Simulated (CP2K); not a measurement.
**DFTB3-DIAG-D3(BJ) run of H2O2 (hydrogen peroxide)**

Aim: the vertical ionisation energy of H2O2 (hydrogen peroxide) at DFTB3-DIAG-D3(BJ), from 2 runs. 

The calculation is run with CP2K 2026.2.

3 further runs of the same task are left out: 2 that didn't finish, 1 set aside as unsound or not needed.

### Step 1. The system as given

H2O2: 4 atoms, total charge 0, spin state singlet. As SMILES, `OO`. The coordinates come from a PBE0-D4/def2-TZVP relaxation.

Bond lengths: O1–O2 1.426 Å, O1–H3 0.965 Å, O2–H4 0.965 Å. Angles: O1–O2–H4 101.1°, O2–O1–H3 101.1°.

### Step 2. A single-point energy at DFTB3-DIAG-D3(BJ)

File calc.inp:

```
&GLOBAL
   PROJECT_NAME calc
   RUN_TYPE ENERGY
   PRINT_LEVEL MEDIUM
&END GLOBAL

&FORCE_EVAL
   METHOD QS
   &DFT
      &QS
         METHOD DFTB
         EPS_DEFAULT 1.0E-10
         &DFTB
            SELF_CONSISTENT T
            DIAGONAL_DFTB3 T
            HB_SR_GAMMA T
            DISPERSION T
            &PARAMETER
               PARAM_FILE_PATH DFTB/scc
               PARAM_FILE_NAME scc_parameter
               UFF_FORCE_FIELD uff_table
               DISPERSION_TYPE D3(BJ)
               DISPERSION_PARAMETER_FILE dftd3.dat
               D3BJ_SCALING 1.0 0.5719 0.5883 3.6017
            &END PARAMETER
         &END DFTB
      &END QS
      &POISSON
         PERIODIC NONE
         POISSON_SOLVER ANALYTIC
      &END POISSON
      &SCF
         SCF_GUESS ATOMIC
         EPS_SCF 1.0E-07
         MAX_SCF 80
         &DIAGONALIZATION
            ALGORITHM STANDARD
         &END DIAGONALIZATION
         &MIXING
            METHOD BROYDEN_MIXING
            ALPHA 0.4
            NBUFFER 8
         &END MIXING
      &END SCF
      &PRINT
         &MOMENTS
            PERIODIC F
            REFERENCE COM
            MAX_MOMENT 1
         &END MOMENTS
         &MO ON
            ENERGIES T
            OCCUPATION_NUMBERS T
            NDIGITS 6
            &EACH
               QS_SCF 0
            &END EACH
            ADD_LAST NUMERIC
         &END MO
         &HIRSHFELD OFF
         &END HIRSHFELD
      &END PRINT
   &END DFT
   &SUBSYS
      &CELL
         ABC 8.7 10.1 9.2
         PERIODIC NONE
      &END CELL
      &COORD
         SCALED T
         O    0.45753448   0.44975248   0.51623370
         O    0.51904023   0.57940594   0.53539674
         H    0.53491379   0.39669307   0.56371196
         H    0.54246552   0.60330693   0.43628804
      &END COORD
      &KIND O
         DFTB3_PARAM -0.1575
      &END KIND
      &KIND H
         DFTB3_PARAM -0.1857
      &END KIND
   &END SUBSYS
&END FORCE_EVAL
```

Started as:

```bash
$ OMP_NUM_THREADS=1 cp2k.psmp -i calc.inp -o calc.out
```

What it wrote, shortened:

```text
CP2K| version string:                                       CP2K version 2026.2
[...]
 GLOBAL| Method name                                                        CP2K
[...]
 GLOBAL| Run type                                                         ENERGY
[...]
 *** WARNING in qs_kind_types.F:2297 :: Information provided in the input ***
 *** file regarding BASIS for KIND <O> will be ignored!                   ***
 *** WARNING in qs_kind_types.F:2297 :: Information provided in the input ***
 *** file regarding BASIS for KIND <H> will be ignored!                   ***
[...]
                             - Atoms:                                          4
[...]
                             - Spherical basis functions:                     10
[...]
 Number of electrons:                                                         14
[...]
     1 NoMix/Diag. 0.40E+00    0.0     0.66171716        -6.5039762583 -6.50E+00
[...]
    12 NoMix/Diag. 0.40E+00    0.0     0.00000007        -7.2953845631 -2.31E-14
  *** SCF run converged in    12 steps ***
[...]
 TB_DIPOLE| Moment [Debye]          1.34574595      -0.45186512      -0.72886983
 TB_DIPOLE| Derivative [a.u.]       0.00000000       0.00000000       0.00000000
[...]
 ENERGY| Total FORCE_EVAL ( QS ) energy [hartree]             -7.295384563071316
[...]
```

Wall time 0.54 s (1 thread of Arm Neoverse N1, shared host); peak memory 0.15 GiB.

### Step 3. The doublet cation at the same level

File qs.inp:

```
&GLOBAL
  PROJECT qs
  RUN_TYPE ENERGY
  PRINT_LEVEL MEDIUM
&END GLOBAL

&FORCE_EVAL
  METHOD Quickstep
  &DFT
    CHARGE 1
    MULTIPLICITY 2
    SPIN_POLARIZED T
    # Quickstep
    &QS
      METHOD DFTB
      EPS_DEFAULT 1.0E-10
      &DFTB
        SELF_CONSISTENT T
        DIAGONAL_DFTB3 T
        HB_SR_GAMMA T
        DISPERSION T
        &PARAMETER
          PARAM_FILE_PATH DFTB/scc
          PARAM_FILE_NAME scc_parameter
          UFF_FORCE_FIELD uff_table
          DISPERSION_TYPE D3(BJ)
          DISPERSION_PARAMETER_FILE dftd3.dat
          D3BJ_SCALING 1.0 0.5719 0.5883 3.6017
        &END PARAMETER
      &END DFTB
    &END QS
    &POISSON
      PERIODIC NONE
      POISSON_SOLVER ANALYTIC
    &END POISSON
    # SCF settings
    &SCF
      SCF_GUESS ATOMIC
      EPS_SCF 1.0E-07
      MAX_SCF 40
      &OT
        MINIMIZER DIIS
        PRECONDITIONER FULL_SINGLE_INVERSE
      &END OT
      &OUTER_SCF
        EPS_SCF 1.0E-07
        MAX_SCF 8
      &END OUTER_SCF
    &END SCF
    &PRINT
      &MOMENTS
        PERIODIC F
        REFERENCE COM
        MAX_MOMENT 1
      &END MOMENTS
      &MO_CUBES
        NLUMO 1
        NHOMO -1
        WRITE_CUBE F
      &END MO_CUBES
      &HIRSHFELD OFF
      &END HIRSHFELD
    &END PRINT
  &END DFT
  &SUBSYS
    &CELL
      ABC 8.7 10.1 9.2
      PERIODIC NONE
    &END CELL
    &COORD
      SCALED T
      O    0.45753448   0.44975248   0.51623370
      O    0.51904023   0.57940594   0.53539674
      H    0.53491379   0.39669307   0.56371196
      H    0.54246552   0.60330693   0.43628804
    &END COORD
    &KIND O
      DFTB3_PARAM -0.1575
    &END KIND
    &KIND H
      DFTB3_PARAM -0.1857
    &END KIND
  &END SUBSYS
&END FORCE_EVAL
```

Started as:

```bash
$ OMP_NUM_THREADS=1 cp2k.psmp -i qs.inp > qs.out 2>&1
```

What it wrote, shortened:

```text
CP2K| version string:                                       CP2K version 2026.2
[...]
 GLOBAL| Method name                                                        CP2K
[...]
 GLOBAL| Run type                                                         ENERGY
[...]
 *** WARNING in qs_kind_types.F:2297 :: Information provided in the input ***
 *** file regarding BASIS for KIND <O> will be ignored!                   ***
 *** WARNING in qs_kind_types.F:2297 :: Information provided in the input ***
 *** file regarding BASIS for KIND <H> will be ignored!                   ***
[...]
                             - Atoms:                                          4
[...]
                             - Spherical basis functions:                     10
[...]
 Number of electrons:                                                          7
[...]
     1 OT DIIS     0.80E-01    0.0     0.18048310        -5.5141436973 -5.51E+00
[...]
     9 OT DIIS     0.80E-01    0.0     0.00000010        -6.8544584117 -3.22E-13
  *** SCF run converged in     9 steps ***
[...]
 TB_DIPOLE| Moment [Debye]          1.63742445      -0.54981641      -0.88684002
 TB_DIPOLE| Derivative [a.u.]       0.00000000       0.00000000       0.00000000
 *** WARNING in qs_scf_post_tb.F:608 :: Printing of MO cube files not ***
 *** implemented for TB methods.                                      ***
 ENERGY| Total FORCE_EVAL ( QS ) energy [hartree]             -6.854458411678363
[...]
```

It took 1.4 s on 1 thread of Arm Neoverse N1, shared host; peak memory 0.15 GiB.

### Step 4. Results

Level: DFTB3-DIAG-D3(BJ).

```
                                               quantity         value
                             singlet H2O2: total energy   -7.29538 Eh
singlet H2O2: dipole moment (from atomic charges alone)        1.60 D
                              singlet H2O2: HOMO energy      -6.34 eV
                        singlet H2O2: dispersion energy  -2.66 kJ/mol
                           doublet cation: total energy   -6.85446 Eh
                      doublet cation: dispersion energy  -2.66 kJ/mol
     vertical ionisation energy (to the doublet cation)     11.998 eV
```

The vertical ionisation energy comes to 12.00 eV (1158 kJ/mol). The dipole (singlet H2O2) comes from point charges on the atoms alone, without atomic dipoles, so it is partial.
